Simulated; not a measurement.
**Structure relaxation of Ni₂H**

Theory: DFT PBE, scalar-relativistic, plane waves, PAW. Cutoff 420 eV, Γ-centred k mesh, Gaussian smearing, no spin polarisation in the final step.

A relaxed cell is given with its space group left out.

```
Ni H
1.0
     0.00000    3.24443    3.24443
     3.24443    0.00000    3.24443
     3.24443    3.24443    0.00000
Ni H
4 2
Direct
  0.62500 0.62500 0.62500
  0.12500 0.62500 0.62500
  0.62500 0.62500 0.12500
  0.62500 0.12500 0.62500
  0.00000 0.00000 0.00000
  0.25000 0.25000 0.25000
```

The zero of energy is the elements' standard structures at the same level (H₂ as a molecule); no fitted shifts are applied.

Question: What space group does it have?

Answer: Fd-3m (No. 227). Conventional cell: a = 6.489 Å. Ni has 6 Ni at 2.29 Å and 6 H at 2.69 Å; H is coordinated by 12 Ni at 2.69 Å and 4 H at 2.81 Å.

Question: What is its formation energy per atom?

Answer: 1.16 eV/atom.

Question: Is it a metal?

Answer: Yes, bands cross the Fermi level on the 10×10×10 mesh.

The final run used a 10×10×10 mesh on its 6-atom cell and 0.10 eV smearing. For metals, differences of a few meV/atom aren't resolved. The cell came from a trial start, so Ni₂H may not exist in this structure.

Cost: 3 runs of about 0.55 core-minutes in all, on Intel Xeon 6975P-C (Granite Rapids) (shared hosts).